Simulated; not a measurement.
PbS (rock salt, Fm-3m), LDA (plane waves, PAW), all energies at zero smearing, with the estimated change up to a 700 eV cutoff added, with one set of potentials and settings (totals compare only within such a set). Cell of 2 atoms (1 Pb, 1 S): -12474.747 eV.

```tsv
element	reference phase	E (eV/atom)
Pb	Fm-3m, 1 atoms in the cell	-11604.1474
S	Fddd, 32 atoms in the cell	-869.4936
```

Formation energy per atom, worked out: (-12474.747 − 1×(-11604.1474) − 1×(-869.4936))/2 = -0.553 eV/atom (-53 kJ per mol of atoms), at 0 K, without zero-point energy or fitted corrections.

Measured, for comparison: ΔH_f (eV/atom) -0.51 [room temperature; 298 K; as given in McBride, Gordon, Reno, NASA TM-4513 (1993)] against -0.55. The calculation is for a static lattice.

The LDA relaxation kept the symmetry of its start. At this level the phase is dynamically unstable (imaginary phonons). The references are the lowest solids computed at this level, not always the standard phases. Scalar-relativistic: spin–orbit coupling is off unless named, which matters more the heavier the elements.

Potentials: the earlier of the program's two PAW sets. The files were generated under PBE; for other functionals the program regenerates the frozen cores, and for LDA and PBEsol the local potential too.
